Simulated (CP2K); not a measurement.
**UBLYP-D3(BJ)/DZVP-MOLOPT-SR-GTH (core potential) run of BF2 (SMILES F[B]F)**

What is the vertical ionisation energy of BF2 at UBLYP-D3(BJ)/DZVP-MOLOPT-SR-GTH (core potential)? 

The results are computed with CP2K 2026.2.

2 further runs of the same task are left out: 2 set aside as unsound or not needed.

### Step 1. The system as given

The species is BF2 (3 atoms), meant as a doublet with charge 0. SMILES: `F[B]F`. The shape is that of a PBE0-D4/def2-TZVP optimisation.

Bond lengths: F1–B2 1.306 Å, B2–F3 1.306 Å. Angles: F1–B2–F3 121.1°.

### Step 2. A single-point energy at UBLYP-D3(BJ)/DZVP-MOLOPT-SR-GTH (core potential)

molecule.xyz reads:

```xyz
3

F      0.513100    -1.044300     0.160000
B      0.279000     0.240500     0.181300
F     -0.802900     0.738900    -0.354600
```

gas.inp reads:

```
&GLOBAL
 PROJECT_NAME gas
 RUN_TYPE ENERGY
 PRINT_LEVEL MEDIUM
&END GLOBAL

&FORCE_EVAL
 METHOD Quickstep
 &DFT
  BASIS_SET_FILE_NAME BASIS_MOLOPT
  POTENTIAL_FILE_NAME GTH_POTENTIALS
  MULTIPLICITY 2
  UNRESTRICTED_KOHN_SHAM T
  &QS
   METHOD GPW
   EPS_DEFAULT 1.0E-10
  &END QS
  &MGRID
   CUTOFF 400
   REL_CUTOFF 50
   NGRIDS 4
  &END MGRID
  &POISSON
   PERIODIC NONE
   POISSON_SOLVER MULTIPOLE
  &END POISSON
  &SCF
   SCF_GUESS ATOMIC
   EPS_SCF 1.0E-06
   MAX_SCF 50
   &OT
    MINIMIZER DIIS
    PRECONDITIONER FULL_ALL
   &END OT
   &OUTER_SCF
    EPS_SCF 1.0E-06
    MAX_SCF 10
   &END OUTER_SCF
  &END SCF
  &XC
   &XC_FUNCTIONAL BLYP
   &END XC_FUNCTIONAL
   &VDW_POTENTIAL
    POTENTIAL_TYPE PAIR_POTENTIAL
    &PAIR_POTENTIAL
     TYPE DFTD3(BJ)
     PARAMETER_FILE_NAME dftd3.dat
     REFERENCE_FUNCTIONAL BLYP
     R_CUTOFF 15
    &END PAIR_POTENTIAL
   &END VDW_POTENTIAL
  &END XC
  &PRINT
   &MOMENTS
    PERIODIC F
    REFERENCE COM
    MAX_MOMENT 1
   &END MOMENTS
   &MO_CUBES
    NLUMO 3
    NHOMO -1
    WRITE_CUBE F
   &END MO_CUBES
   &HIRSHFELD OFF
   &END HIRSHFELD
  &END PRINT
 &END DFT
 &SUBSYS
  &CELL
   ABC 8.3 8.8 7.5
   PERIODIC NONE
  &END CELL
  &TOPOLOGY
   COORD_FILE_NAME molecule.xyz
   COORD_FILE_FORMAT XYZ
   &CENTER_COORDINATES
   &END CENTER_COORDINATES
  &END TOPOLOGY
  &KIND F
   BASIS_SET DZVP-MOLOPT-SR-GTH-q7
   POTENTIAL GTH-BLYP-q7
  &END KIND
  &KIND B
   BASIS_SET DZVP-MOLOPT-SR-GTH-q3
   POTENTIAL GTH-BLYP-q3
  &END KIND
 &END SUBSYS
&END FORCE_EVAL
```

Started as:

```console
$ OMP_NUM_THREADS=1 cp2k.psmp -i gas.inp > gas.out 2>&1
```

The log of the run:

```text
CP2K| version string:                                       CP2K version 2026.2
[...]
 GLOBAL| Method name                                                        CP2K
[...]
 GLOBAL| Run type                                                         ENERGY
[...]
 DFT| Spin unrestricted (spin-polarized) Kohn-Sham calculation               UKS
 DFT| Multiplicity                                                             2
[...]
 DFT| Charge                                                                   0
[...]
 FUNCTIONAL| BECKE88:
 FUNCTIONAL| LYP:
[...]
 QS| Method:                                                                 GPW
[...]
 QS| Density cutoff [a.u.]:                                                200.0
[...]
 QS| Relative density cutoff [a.u.]:                                        25.0
[...]
                             - Atoms:                                          3
[...]
                             - Spherical basis functions:                     39
[...]
 Number of electrons:                                                          9
[...]
     1 OT DIIS     0.15E+00    1.2     0.15199120       -49.9671541023 -5.00E+01
[...]
    22 OT DIIS     0.15E+00    1.2     0.00000070       -51.3162257285 -1.72E-10
  *** SCF run converged in    22 steps ***
[...]
  Overlap energy of the core charge distribution:               0.00000344524894
  Self energy of the core charge distribution:               -135.26701692240979
  Core Hamiltonian energy:                                     38.34489365703644
  Hartree energy:                                              55.96187396147698
  Exchange-correlation energy:                                -10.35439586529092
  Dispersion energy:                                           -0.00158400458956
  Total energy:                                               -51.31622572852791
[...]
                     Mulliken Population Analysis
 #  Atom  Element  Kind  Atomic population (alpha,beta) Net charge  Spin moment
       1     F        1         3.563074     3.562474    -0.125548     0.000599
       2     B        2         1.873220     0.874705     0.252075     0.998515
       3     F        1         3.563706     3.562821    -0.126527     0.000885
 # Total charge and spin        9.000000     8.000000     0.000000     1.000000
[...]
  Dipole moment [Debye]
    X=  0.1948224E+00 Y=  0.1843369E+00 Z=  0.1240826E+00  Total=      0.2955205
[...]
 HOMO - LUMO gap [eV] :    7.592289
 ENERGY| Total FORCE_EVAL ( QS ) energy [hartree]            -51.316225728527911
[...]
```

It took 31 s on 1 thread of Intel Xeon Platinum 8488C (Sapphire Rapids), shared host; peak memory 0.68 GiB.

### Step 3. The singlet cation

run.inp reads:

```
&GLOBAL
    PROJECT_NAME run
    RUN_TYPE ENERGY
    PRINT_LEVEL MEDIUM
&END GLOBAL

&FORCE_EVAL
    METHOD Quickstep
    &DFT
        BASIS_SET_FILE_NAME BASIS_MOLOPT
        POTENTIAL_FILE_NAME GTH_POTENTIALS
        CHARGE 1
        ! Quickstep
        &QS
            METHOD GPW
            EPS_DEFAULT 1.0E-10
        &END QS
        ! plane-wave cutoff in Ry
        &MGRID
            CUTOFF 400
            REL_CUTOFF 50
            NGRIDS 4
        &END MGRID
        &POISSON
            PERIODIC NONE
            POISSON_SOLVER MULTIPOLE
        &END POISSON
        &SCF
            SCF_GUESS ATOMIC
            EPS_SCF 1.0E-06
            MAX_SCF 80
            ADDED_MOS 3
            &DIAGONALIZATION
                ALGORITHM STANDARD
            &END DIAGONALIZATION
            &MIXING
                METHOD DIRECT_P_MIXING
                ALPHA 0.4
            &END MIXING
        &END SCF
        &XC
            &XC_FUNCTIONAL BLYP
            &END XC_FUNCTIONAL
            &VDW_POTENTIAL
                POTENTIAL_TYPE PAIR_POTENTIAL
                &PAIR_POTENTIAL
                    TYPE DFTD3(BJ)
                    PARAMETER_FILE_NAME dftd3.dat
                    REFERENCE_FUNCTIONAL BLYP
                    R_CUTOFF 15
                &END PAIR_POTENTIAL
            &END VDW_POTENTIAL
        &END XC
        &PRINT
            &MOMENTS
                PERIODIC F
                REFERENCE COM
                MAX_MOMENT 1
            &END MOMENTS
            &MO ON
                ENERGIES T
                OCCUPATION_NUMBERS T
                NDIGITS 6
                &EACH
                    QS_SCF 0
                &END EACH
                ADD_LAST NUMERIC
            &END MO
            &HIRSHFELD OFF
            &END HIRSHFELD
        &END PRINT
    &END DFT
    ! structure
    &SUBSYS
        &CELL
            ABC 8.3 8.8 7.5
            PERIODIC NONE
        &END CELL
        &COORD
            F      0.513100    -1.044300     0.160000
            B      0.279000     0.240500     0.181300
            F     -0.802900     0.738900    -0.354600
        &END COORD
        &TOPOLOGY
            &CENTER_COORDINATES
            &END CENTER_COORDINATES
        &END TOPOLOGY
        &KIND F
            BASIS_SET DZVP-MOLOPT-SR-GTH-q7
            POTENTIAL GTH-BLYP-q7
        &END KIND
        &KIND B
            BASIS_SET DZVP-MOLOPT-SR-GTH-q3
            POTENTIAL GTH-BLYP-q3
        &END KIND
    &END SUBSYS
&END FORCE_EVAL
```

Started as:

```console
$ OMP_NUM_THREADS=1 cp2k.psmp run.inp > run.out
```

The log of the run:

```text
CP2K| version string:                                       CP2K version 2026.2
[...]
 GLOBAL| Method name                                                        CP2K
[...]
 GLOBAL| Run type                                                         ENERGY
[...]
 DFT| Spin restricted Kohn-Sham (RKS) calculation                            RKS
 DFT| Multiplicity                                                             1
[...]
 DFT| Charge                                                                   1
[...]
 FUNCTIONAL| BECKE88:
 FUNCTIONAL| LYP:
[...]
 QS| Method:                                                                 GPW
[...]
 QS| Density cutoff [a.u.]:                                                200.0
[...]
 QS| Relative density cutoff [a.u.]:                                        25.0
[...]
                             - Atoms:                                          3
[...]
                             - Spherical basis functions:                     39
[...]
 Number of electrons:                                                         16
[...]
     1 P_Mix/Diag. 0.40E+00    0.5     1.66089539       -50.3300802882 -5.03E+01
[...]
    15 DIIS/Diag.  0.49E-06    0.6     0.00000022       -50.9410556389 -9.86E-12
  *** SCF run converged in    15 steps ***
[...]
  Overlap energy of the core charge distribution:               0.00000344524894
  Self energy of the core charge distribution:               -135.26701692240979
  Core Hamiltonian energy:                                     37.59885939696262
  Hartree energy:                                              56.69177914428326
  Exchange-correlation energy:                                 -9.96309669837024
  Dispersion energy:                                           -0.00158400458956
  Total energy:                                               -50.94105563887477
[...]
                     Mulliken Population Analysis
 #  Atom  Element  Kind  Atomic population                           Net charge
       1     F        1          6.957592                              0.042408
       2     B        2          2.083160                              0.916840
       3     F        1          6.959247                              0.040753
 # Total charge                             16.000000                  1.000000
[...]
  Dipole moment [Debye]
    X=  0.2143803E+01 Y=  0.1991197E+01 Z=  0.1420168E+01  Total=      3.2523271
 ENERGY| Total FORCE_EVAL ( QS ) energy [hartree]            -50.941055638874765
[...]
```

Wall time 11 s (1 thread of Intel Xeon Platinum 8488C (Sapphire Rapids), shared host); peak memory 0.56 GiB.

### Step 4. Results

At UBLYP-D3(BJ)/DZVP-MOLOPT-SR-GTH (core potential):

| quantity | value |
| --- | --- |
| doublet BF2: total energy | -51.31623 Eh |
| doublet BF2: dipole moment | 0.30 D |
| doublet BF2: HOMO energy (highest over α and β) | -5.61 eV |
| doublet BF2: LUMO energy (lowest over α and β) | -2.78 eV |
| doublet BF2: dispersion energy | -4.16 kJ/mol |
| doublet BF2: ⟨S²⟩ | 0.752 |
| singlet cation: total energy | -50.94106 Eh |
| singlet cation: HOMO energy | -19.19 eV |
| singlet cation: LUMO energy | -14.28 eV |
| singlet cation: HOMO–LUMO gap | 4.91 eV |
| singlet cation: dispersion energy | -4.16 kJ/mol |
| vertical ionisation energy (to the singlet cation) | 10.209 eV |

Removing an electron at fixed nuclei costs 10.21 eV (985 kJ/mol). 
